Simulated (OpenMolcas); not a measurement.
# A workflow on B2 (SMILES B#B), part 3 of 4

OpenMolcas 26.06.

## Step 6: The energy at SC-NEVPT2(8,8)/3-21G (run 5)

coord.xyz

```xyz
2

B      0.000000     0.000000    -1.405080
B      0.000000     0.000000     1.405120
```

step5.inp

```
&GATEWAY
  BasLib = $CurrDir
  Coord = coord.xyz
  Basis = 3-21G
  Group = NoSym

&SEWARD

&RASSCF
  FileOrb = $CurrDir/step2.RasOrb
  Spin = 3
  Nactel = 8 0 0
  Inactive = 1
  Ras2 = 8
  OrbListing = Nothing
  OrbAppear = Compact

&CASPT2
  SC-NEVPT2
  Frozen = 2
```

Launch:

```bash
$ export MOLCAS_MEM=1860
$ pymolcas step5.inp > step5.log
```

Standard output:

```text
--- Start Module: gateway ---

                                              &GATEWAY

                       available to each process: 1.9 GB of memory, 1 thread

 Basis Set     1 Label: B.3-21G
 Basis set is read from library:.
 basistype.tbl is not found

++    Symmetry information:
      ---------------------

                    Character Table for C1

                             E
                    a        1  x, y, xy, Rz, z, xz, Ry, yz, Rx, I
--

++    Basis set information:
      ----------------------

      Basis set label: B.3-21G.........

      Electronic valence basis set:
      ------------------
      Associated Effective Charge   5.000000 au
      Associated Actual Charge      5.000000 au
      Nuclear Model: Point charge

      Shell  nPrim  nBasis  Cartesian Spherical Contaminant
         s       6       3        X
         p       3       2        X
--

++    Molecular structure info:
      -------------------------

                    ************************************************
                    **** Cartesian Coordinates / bohr, angstrom ****
                    ************************************************

     Center  Label                x              y              z                     x              y              z
        1      B1               0.000000       0.000000      -2.655216              0.000000       0.000000      -1.405080
        2      B2               0.000000       0.000000       2.655292              0.000000       0.000000       1.405120
--

            Nuclear Potential Energy              4.70764724 au

--- Stop Module: gateway /rc=_RC_ALL_IS_WELL_ ---

--- Start Module: seward ---

                                              &SEWARD

                       available to each process: 1.9 GB of memory, 1 thread

               SEWARD will generate:
                  Multipole Moment integrals up to order  2
                  Kinetic Energy integrals
                  Nuclear Attraction integrals (point charge)
                  One-Electron Hamiltonian integrals
                  Velocity integrals
                  Orbital angular momentum around (  0.0000   0.0000   0.0000 )
                  Velocity quadrupole around (  0.0000   0.0000   0.0000 )
                  Two-Electron Repulsion integrals

                   Integrals are discarded if absolute value <: 1.00E-14
                   Integral cutoff threshold is set to       <: 1.00E-16

            Nuclear Potential Energy              4.70764724 au

      Basis set specifications :
      Symmetry species         a
      Basis functions           18

--- Stop Module: seward /rc=_RC_ALL_IS_WELL_ ---

--- Start Module: rasscf ---

                                              &RASSCF

                       available to each process: 1.9 GB of memory, 1 thread

      Header of the ONEINT file:
      --------------------------

      OrdInt status: non-squared

      Cartesian coordinates in angstrom:
      -----------------------------------------------------
      No.  Label        X            Y            Z
      -----------------------------------------------------
       1   B1         0.00000000   0.00000000  -1.40508000
       2   B2         0.00000000   0.00000000   1.40512000
      -----------------------------------------------------
      Nuclear repulsion energy =    4.70764724

++    Wave function specifications:
      -----------------------------

      Number of closed shell electrons           2
      Number of electrons in active shells       8
      Max number of holes in RAS1 space          0
      Max nr of electrons in RAS3 space          0
      Number of inactive orbitals                1
      Number of active orbitals                  8
      Number of secondary orbitals               9
      Spin quantum number                      1.0
      State symmetry                             1
--

++    Orbital specifications:
      -----------------------

      Symmetry species                           1
                                                 a
      Frozen orbitals                            0
      Inactive orbitals                          1
      Active orbitals                            8
      RAS1 orbitals                              0
      RAS2 orbitals                              8
      RAS3 orbitals                              0
      Secondary orbitals                         9
      Deleted orbitals                           0
      Number of basis functions                 18
--

++    CI expansion specifications:
      ----------------------------

      Number of CSFs                          2352
      Number of determinants                  3136
      Number of root(s) required                 1
      Root chosen for geometry opt.              1
      CI root used                               1

      highest root included in the CI            1
      max. size of the explicit Hamiltonian    200
--

++    Optimization specifications:
      ----------------------------

      RASSCF algorithm: Conventional
      Maximum number of macro iterations       200
      Maximum number of SX iterations          100
      Threshold for RASSCF energy            1.000E-08
      Threshold for max MO rotation          1.000E-01
      Threshold for max BLB element          1.000E-04
      Level shift parameter                  5.000E-01
      Make Quasi-Newton update
--

      The MO-coefficients are taken from the file:
      step2.RasOrb
      Title: RASSCF average (pseudo-natural) orbitals

      Total molecular charge    0.00

      ************************************************************************************************************************
      *                                            Wave function control section                                             *
      ************************************************************************************************************************

                                         RASSCF iterations: Energy and convergence statistics
                                         ----------------------------------------------------

          iter iter root      energy       change     param      element    value   shift minimum  type update hh:mm:ss
 Nr of preliminary CI iterations:   5
        1   1    5    1   -48.84821704    0.00E+00  -1.55E-02    7  14 1  1.05E-03*  0.40   0.00    SX    NO    0:00:00
        2   1    5    1   -48.84821965   -2.61E-06*  1.41E-02    7  14 1  4.14E-04*  0.40   0.00    SX    NO    0:00:00
        3   1    5    1   -48.84822022   -5.71E-07*  1.29E-02    7  14 1  1.72E-04*  0.40   0.00    SX    NO    0:00:00
        4  10    5    1   -48.84825233   -3.21E-05*  2.01E-02    7  14 1 -7.90E-04*  0.40   0.00    SX    NO    0:00:00
        5   4    5    1   -48.84825407   -1.74E-06*  2.53E-02    7  14 1 -4.00E-04*  0.40   2.33    LS   YES    0:00:00
        6   5    4    1   -48.84825491   -8.44E-07*  2.85E-02    1   4 1  1.06E-04*  0.40   1.06    QN   YES    0:00:00
        7   3    4    1   -48.84825528   -3.71E-07*  4.48E-01*   7  14 1  1.20E-04*  0.40   2.50    QN   YES    0:00:00
        8   7    5    1   -48.84825944   -4.16E-06* -4.28E-02    1   4 1 -8.92E-04*  0.40   0.97    QN   YES    0:00:00
        9   3    5    1   -48.84826043   -9.93E-07* -2.23E-01*   1   4 1 -9.31E-04*  0.40   2.50    QN   YES    0:00:00
       10   7    5    1   -48.84826684   -6.41E-06* -9.33E-02    1   4 1 -5.60E-04*  0.40   1.51    LS   YES    0:00:00
       11   4    5    1   -48.84826771   -8.66E-07* -6.09E-02    1  17 1 -6.45E-04*  0.40   1.29    QN   YES    0:00:00
       12   4    5    1   -48.84826804   -3.29E-07* -3.95E-02    1  17 1 -2.48E-04*  0.40   1.25    QN   YES    0:00:00
       13   4    4    1   -48.84826804   -7.51E-09  -1.85E-02    1  13 1 -2.05E-04*  0.40   0.51    LS   YES    0:00:00
       14   3    4    1   -48.84826811   -6.41E-08* -5.49E-03    1  17 1 -9.76E-05   0.40   1.03    QN   YES    0:00:00
       15   3    4    1   -48.84826812   -9.95E-09  -7.45E-04    1  13 1 -1.85E-05   0.40   1.05    QN   YES    0:00:00
      Convergence after 15 iterations
       16   1    4    1   -48.84826812   -3.04E-10  -7.45E-04    1  17 1  4.12E-06   0.40   1.05    QN   YES    0:00:00

      ************************************************************************************************************************
                                                      Wave function printout:
                       occupation of active orbitals, and spin coupling of open shells (u,d: Spin up or down)
      ************************************************************************************************************************

      Note: transformation to natural orbitals
      has been made, which may change the order of the CSFs.

      printout of CI-coefficients larger than  0.05 for root  1
      energy=     -48.848268
      conf/sym  11111111     Coeff  Weight
             4  222u000u   0.09222 0.00850
             6  22u20u00   0.89006 0.79221
            12  2u22000u  -0.05284 0.00279
            25  22ud0uu0  -0.06425 0.00413
            46  220200uu  -0.32523 0.10577
            52  2ud200uu   0.07404 0.00548
           173  22u02u00  -0.13787 0.01901
           181  22u00u20   0.06078 0.00369
           185  22u0020u   0.05358 0.00287
           195  22u00u02   0.08051 0.00648
           401  2uud020u  -0.05600 0.00314
           517  20u20u20  -0.05833 0.00340
           521  20u2020u   0.05995 0.00359
           531  20u20u02  -0.06225 0.00387
           658  220020uu   0.05078 0.00258

      Natural orbitals and occupation numbers for root  1
      sym 1:   1.999995   1.937998   0.905362   1.886167   0.054417   0.879563   0.161622   0.174877

      ************************************************************************************************************************
      *                                                    Final results                                                     *
      ************************************************************************************************************************

++    Final optimization conditions:
      ------------------------------

      Average CI energy                             -48.84826812
      RASSCF energy for state  1                    -48.84826812
      Super-CI energy                                -0.00000000
      RASSCF energy change                            0.00000000
      Max change in MO coefficients              -7.333E-04
      Max non-diagonal density matrix element    -7.448E-04
      Maximum BLB matrix element                  4.116E-06
      (orbital pair   1,  17 in symmetry   1)
      Norm of electronic gradient            7.922E-06
--

      Final state energy(ies):
      ------------------------

::    RASSCF root number  1 Total energy:    -48.84826812
      Von Neumann Entropy (Root   1) =  1.90474

      Mulliken population analysis for root number:  1
      -----------------------------------------------

++    Molecular charges:
      ------------------

      Mulliken charges per centre
      ---------------------------

                B1      B2
      Total    4.9989  5.0011

      N-E      0.0011 -0.0011

      Total electronic charge=   10.000000

      Total            charge=   -0.000000
--

      Expectation values of various properties for root number:  1
      -----------------------------------------------------------

++    Molecular properties:
      ---------------------

      Charge (e):
                      =   -0.0000
      Dipole Moment (debye):
      Origin of the operator (angstrom)=    0.0000    0.0000    0.0000
                   X=  1.8149E-05               Y=  2.5936E-05               Z= -2.8637E-02           Total=  2.8637E-02
      Quadrupole Moment (debye*angstrom):
      Origin of the operator (angstrom)=    0.0000    0.0000    0.0000
                  XX= -1.4001E+01              XY=  1.5216E+00              XZ=  1.6226E-05              YY= -1.2894E+01
                  YZ=  2.3119E-05              ZZ= -1.5088E+01
      In traceless form (debye*angstrom)
                  XX= -1.0050E-02              XY=  2.2823E+00              XZ=  2.4340E-05              YY=  1.6507E+00
                  YZ=  3.4678E-05              ZZ= -1.6407E+00
--

      Mulliken spin population analysis for root number:  1
      ---------------------------------------------------

++    Molecular charges:
      ------------------

      Mulliken spin population per centre
      ---------------------------

                B1      B2
      Total    0.9786  1.0214

      Total electronic spin=    2.000000
--

      Average orbitals are written to the RASORB file
      Natural orbitals for root   1 are written to the RASORB.1 file
      Spin density orbitals for root   1 are written to the SPDORB.1 file

--- Stop Module: rasscf /rc=_RC_ALL_IS_WELL_ ---
--- Module rasscf spent 1 second ---

--- Start Module: caspt2 ---

                                              &CASPT2

                       available to each process: 1.9 GB of memory, 1 thread

 ###############################################################################
 ###    WARNING: User changed nr of frozen orbitals.                         ###
 ###############################################################################
 ###    ERROR: Too many frozen orbitals!                                     ###
 ###############################################################################
--- Stop Module: caspt2 /rc=_RC_INPUT_ERROR_ ---

.####################.
.# User input error #.
.####################.

    Timing: Wall=2.00 User=1.60 System=0.26
```

Run time: 2.2 s. Hardware: 1 thread of Arm Neoverse V1, shared host; peak memory 0.37 GiB.

The job stopped with an error part of the way.

(Continued in part 4 of 4.)
